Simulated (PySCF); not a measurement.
# BNH3 (SMILES B[NH]): UCCSDT/STO-6G

What is the energy change on altering one bond length of BNH3 at UCCSDT/STO-6G? The job is set up through a Python script.

The results are computed with PySCF 2.14.0.

9 further runs of the same task are left out: 9 set aside as unsound or not needed.

### Step 1. The molecule

BNH3: 5 atoms, total charge 0, spin state doublet. SMILES: `B[NH]`. The shape is that of a PBE0-D4/def2-TZVP optimisation.

Bond lengths: B1–N2 1.329 Å, B1–H3 1.210 Å, B1–H4 1.204 Å, N2–H5 0.999 Å. Angles: B1–N2–H5 163.9°, N2–B1–H3 118.8°, N2–B1–H4 121.2°, H3–B1–H4 119.9°.

### Step 2. The energy at UCCSDT/STO-6G

run.py

```python
from pyscf import gto, scf, cc

system = gto.M(
    atom='''
B   -0.310800  -0.370100  -0.091600
N    0.531200   0.655200  -0.019800
H   -0.414800  -1.107400   0.862500
H   -0.964100  -0.573100  -1.081900
H    1.208400   1.321700   0.289300
''',
    verbose=3,
    spin=1,
    max_memory=1860,
    basis='sto-6g',
    charge=0,
)

mf = scf.UHF(system)
mf.conv_tol = 1e-10
mf.kernel()
if not mf.converged:
    mf = mf.newton().run(mf.mo_coeff, mf.mo_occ)

mycc = cc.CCSDT(mf, frozen=2)
mycc.kernel()
e_final = mycc.e_tot
print(f'total energy: {e_final:.8f} hartree')
```

Started as:

```sh
OMP_NUM_THREADS=1 python run.py
```

Standard output:

```text
converged SCF energy = -80.598336930386  <S^2> = 0.77951692  2S+1 = 2.0293023
_make_eris_incore_UCCSDT

WARN: A large `blksize_v_aaa` is being used, which may cause large memory consumption
      for storing contraction intermediates. If memory is sufficient, consider using
      `pyscf.cc.uccsdt_highm.UCCSDT` instead.

WARN: A large `blksize_v_aab` is being used, which may cause large memory consumption
      for storing contraction intermediates. If memory is sufficient, consider using
      `pyscf.cc.uccsdt_highm.UCCSDT` instead.

UCCSDT converged
E(UCCSDT) = -80.70739322871921   E_corr = -0.1090562983331951
E_corr(same-spin) = -0.0122975639956631
E_corr(oppo-spin) = -0.096758734337532
total energy: -80.70739323 hartree
```

Run time: 1.1 s. Hardware: 1 thread of AMD EPYC 9R14 (Zen 4), shared host; peak memory 0.11 GiB.

### Step 3. The distorted shape, same level

input.py

```python
from pyscf import gto, scf, cc

system = gto.Mole()
system.atom = '''
B     -0.489059    -0.002733    -1.074604
N      1.102090     1.934804    -0.938922
H     -0.783858    -2.092683     1.629889
H     -1.723617    -0.386347    -2.946000
H      2.381813     3.194306    -0.354807
'''
system.spin = 1
system.verbose = 3
system.charge = 0
system.basis = 'sto-6g'
system.max_memory = 1860
system.unit = 'bohr'
system.build()

mf = scf.UHF(system)
mf.conv_tol = 1e-10
mf.kernel()
if not mf.converged:
    mf = mf.newton().run(mf.mo_coeff, mf.mo_occ)

mycc = cc.CCSDT(mf, frozen=2)
mycc.kernel()
etot = mycc.e_tot
print('E(%s) = %.9f' % ('CCSDT', etot))
```

Started as:

```sh
OMP_NUM_THREADS=1 python input.py
```

Standard output:

```text
converged SCF energy = -80.494217972253  <S^2> = 1.076135  2S+1 = 2.3031587
_make_eris_incore_UCCSDT

WARN: A large `blksize_v_aaa` is being used, which may cause large memory consumption
      for storing contraction intermediates. If memory is sufficient, consider using
      `pyscf.cc.uccsdt_highm.UCCSDT` instead.

WARN: A large `blksize_v_aab` is being used, which may cause large memory consumption
      for storing contraction intermediates. If memory is sufficient, consider using
      `pyscf.cc.uccsdt_highm.UCCSDT` instead.

UCCSDT converged
E(UCCSDT) = -80.63101275778209   E_corr = -0.1367947855290491
E_corr(same-spin) = -0.0165723230033012
E_corr(oppo-spin) = -0.120222462525748
E(CCSDT) = -80.631012758
```

Run time: 1.2 s. Hardware: 1 thread of AMD EPYC 9R14 (Zen 4), shared host; peak memory 0.11 GiB.

### Step 4. What came out

Level: UCCSDT/STO-6G, 2 core orbitals frozen.

```
                                                                   quantity         value
                                                  first shape: total energy  -80.70739 Eh
                          first shape: dipole moment (Hartree–Fock density)        1.82 D
    first shape: HOMO energy (Hartree–Fock orbitals) (highest over α and β)      -9.69 eV
     first shape: LUMO energy (Hartree–Fock orbitals) (lowest over α and β)       7.05 eV
                   first shape: correlation energy (2 core orbitals frozen)    -109.1 mEh
                             first shape: ⟨S²⟩ of the reference determinant         0.780
                                                 first shape: T1 diagnostic         0.029
                                              distorted shape: total energy  -80.63101 Eh
                      distorted shape: dipole moment (Hartree–Fock density)        1.61 D
distorted shape: HOMO energy (Hartree–Fock orbitals) (highest over α and β)      -9.10 eV
 distorted shape: LUMO energy (Hartree–Fock orbitals) (lowest over α and β)       6.44 eV
               distorted shape: correlation energy (2 core orbitals frozen)    -136.8 mEh
                         distorted shape: ⟨S²⟩ of the reference determinant         1.076
                                             distorted shape: T1 diagnostic         0.055
          energy change with the B1–H3 bond stretched from 1.210 to 1.815 Å      2.078 eV
```

What this shows: With the B1–H3 bond stretched from 1.210 to 1.815 Å the energy rises by 2.08 eV (48 kcal/mol). The first shape isn't relaxed at this level, so the change isn't measured from a minimum. The minimal basis adds a large error of its own. ⟨S²⟩ (distorted shape) is 1.08 where a pure doublet has 0.75: the reference is spin-contaminated. The T1 diagnostic (distorted shape) of 0.055 is above the customary mark for such species, so a single reference may not serve. Mulliken charges (distorted shape) of the mean-field density run from -0.36 on N2 to +0.26 on B1.
